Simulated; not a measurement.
`O=COCO` + `CNC` → `CN(C)CO` + `O=CO`  (substitution at a C–O bond)

Computed with an electronic-structure code on PBE0-D4/def2-TZVP structures; ΔE is electronic, products minus reactants. CBS: MP2 limit from def2 TZ/QZ plus the TZ coupled-cluster correction, frozen cores. This one scheme is used for every species. Functionals use def2-TZVPP. B3LYP here is the variant with VWN-RPA as its local correlation; programs differ in this. HSE06 is defined as in plane-wave codes. Each species was taken in one conformer, which may not be the lowest.

| level | ΔE (kcal/mol) | difference from CCSD(T)/CBS |
| --- | --- | --- |
| LDA (SPW92) | -4.0 | -0.6 |
| PBE-D4 | -3.2 | 0.2 |
| BLYP-D4 | -2.6 | 0.8 |
| r2SCAN-D4 | -2.5 | 0.9 |
| B97M-V | -2.8 | 0.6 |
| PBE0-D4 | -3.3 | 0.1 |
| B3LYP-D4 | -2.6 | 0.8 |
| r2SCANh-D4 | -2.6 | 0.8 |
| HSE06-D4 | -3.3 | 0.1 |
| BHLYP-D4 | -2.4 | 1.0 |
| CAM-B3LYP-D4 | -2.4 | 1.0 |
| ωB97X-V | -2.6 | 0.8 |
| ωB97M-V | -3.0 | 0.4 |
| B2PLYP | -2.5 | 0.9 |
| PBE-QIDH | -3.4 | 0.0 |
| revPBE | -2.1 | 1.3 |
| BLYP | -1.4 | 2.0 |
| r2SCAN | -2.3 | 1.1 |
| PBE0 | -2.8 | 0.6 |
| B3LYP | -1.7 | 1.7 |
| r2SCANh | -2.4 | 1.0 |
| r2SCAN0 | -2.6 | 0.8 |
| HSE06 | -2.8 | 0.6 |
| CAM-B3LYP | -1.9 | 1.5 |
| LC-ωPBE | -2.5 | 0.9 |
| RPA@PBE/def2-TZVPP | -2.6 | 0.8 |
| HF/def2-SVP | -0.9 | 2.5 |
| MP2/def2-SVP | -4.4 | -1.0 |
| CCSD/def2-SVP | -3.4 | 0.0 |
| CCSD(T)/def2-SVP | -3.4 | 0.0 |
| HF/def2-TZVPP | -0.7 | 2.7 |
| MP2/def2-TZVPP | -4.5 | -1.1 |
| SCS-MP2/def2-TZVPP | -3.5 | -0.1 |
| CCSD/def2-TZVPP | -3.2 | 0.2 |
| CCSD(T)/def2-TZVPP | -3.3 | 0.1 |
| MP2/def2-QZVPP | -4.5 | -1.1 |
| SCS-MP2/def2-QZVPP | -3.6 | -0.2 |
| HF/CBS(def2) | -0.7 | 2.7 |
| MP2/CBS(def2) | -4.6 | -1.2 |
| CCSD/CBS(def2) | -3.3 | 0.1 |
| CCSD(T)/CBS | -3.4 | 0 |

(1) What do rigid-rotor, harmonic-oscillator terms from PBE0-D4/def2-TZVP frequencies (298.15 K, 1 bar) make of the CCSD(T)/CBS value? (Best estimate.)

Largest T1 diagnostic among the species: 0.016.

## Answers

(1) Computed: ΔZPE = -0.6 kcal/mol, ΔH = -3.9 kcal/mol, ΔS = 0 J/(mol·K), ΔG = -3.9 kcal/mol.

In def2-TZVPP, CCSD(T) changes the Hartree–Fock value by −2.6 kcal/mol (the triples alone add −0.1 kcal/mol) and MP2 changes it by −3.7 kcal/mol. The D4 term adds −0.9 kcal/mol with B3LYP and −0.5 kcal/mol with PBE0; it sums over pairs of atoms, weighted by their polarisabilities, and B3LYP, whose exchange is more repulsive, gets the larger term.

CCSD(T)/CBS has its own doubt, a few kJ/mol and more with outer-core shells, so smaller differences from it don't rank the levels.

Wall times of runs on species here (5 to 14 atoms): BLYP-D4/def2-TZVPP single point (4 runs), 1.2 to 4.2 s each on 2 to 4 threads; CAM-B3LYP-D4/def2-TZVPP single point (4 runs), 1.9 to 6 s each on 2 to 4 threads; B3LYP-D4/def2-TZVPP single point (4 runs), 2 to 8.5 s each on 2 to 4 threads; B97M-V/def2-TZVPP single point (4 runs), 3.7 to 15 s each on 2 to 4 threads; MP2/def2-QZVPP single point (3 runs), 12 to 44 s each on 2 to 4 threads; CCSD(T)/def2-QZVPP single point, 8 min on 2 threads. They ran on AMD EPYC or Intel Xeon Platinum 8259CL (where recorded). Some hosts were shared, so the times are rough. The program was a development build.
